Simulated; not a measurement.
Input (wB97M-V/def2-TZVPD):

Input:
```yaml
crystal:
  periodic: [false, false, false]
  atoms:
    - {symbol: O, position_ang: [-0.00967373, 0.04563775, 1.10330363]}
    - {symbol: C, position_ang: [0.00178170, 1.15541318, 0.29161270]}
    - {symbol: C, position_ang: [-0.00658038, -1.04837760, 0.29156764]}
    - {symbol: C, position_ang: [0.01154327, 0.72839088, -0.98368653]}
    - {symbol: C, position_ang: [0.00648472, -0.69033507, -1.02009325]}
    - {symbol: H, position_ang: [0.00104465, 2.11115768, 0.78054654]}
    - {symbol: H, position_ang: [-0.01464815, -2.00173065, 0.79019247]}
    - {symbol: H, position_ang: [0.01161747, -1.34507735, -1.87357137]}
basis:
  gaussian:
    orbitals: def2-TZVPD
hamiltonian:
  xc: {name: wB97M-V}
magnetization: {spin_polarized: true, initial_magnetization: 1}
output: {forces: true}
```

Output:

```
Functional definition: wB97M-V
integrals: 0.14 GiB planned
1033 factors; their error is unknown
integrals: 0.18 GiB planned
348 factors; integrals over basis functions are off by at most 1.3e-5 eV
mean field: 1.94 GiB planned
mean field evaluation 1: about -6237.3414 eV, gradient 2.6e1 eV
mean field evaluation 2: about -6239.1567 eV, gradient 1.8e1 eV
mean field evaluation 4: about -6240.4174 eV, gradient 1.5e0 eV
mean field evaluation 8: about -6240.4395 eV, gradient 1.4e-1 eV
mean field evaluation 16: about -6240.4235 eV, gradient 2.8e-3 eV
mean field -6240.42351297 eV, -229.3313341908 hartree, gradient 5.7e-5 eV, S^2 0.758802; 0 other end points of the search recorded, 0 dependent functions left out
the calculation of the forces begins
reference -6240.42356508 eV, -229.3313361058 hartree; 18, 17 occupied and 197, 198 virtual orbitals, 1033 factors
Total energy: -6240.42356508 eV, -229.3313361058 hartree
Atom 0 at    -0.009674     0.045638     1.103304 Å, force     0.001284    -0.015366    -0.150388 eV/Å
Atom 1 at     0.001782     1.155413     0.291613 Å, force    -0.000073    -0.329274    -0.131829 eV/Å
Atom 2 at    -0.006580    -1.048378     0.291568 Å, force     0.002701     0.355995    -0.151246 eV/Å
Atom 3 at     0.011543     0.728391    -0.983687 Å, force    -0.001703     0.088954     0.228623 eV/Å
Atom 4 at     0.006485    -0.690335    -1.020093 Å, force    -0.002064    -0.096162     0.190347 eV/Å
Atom 5 at     0.001045     2.111158     0.780547 Å, force    -0.000013    -0.002272     0.000481 eV/Å
Atom 6 at    -0.014648    -2.001731     0.790192 Å, force     0.000013     0.004917     0.000641 eV/Å
Atom 7 at     0.011617    -1.345077    -1.873571 Å, force    -0.000145    -0.006791     0.013372 eV/Å
Dipole moment:    -0.000466    -0.125535    -0.001135 e Å
```

It need not be the lowest isomer of its formula.
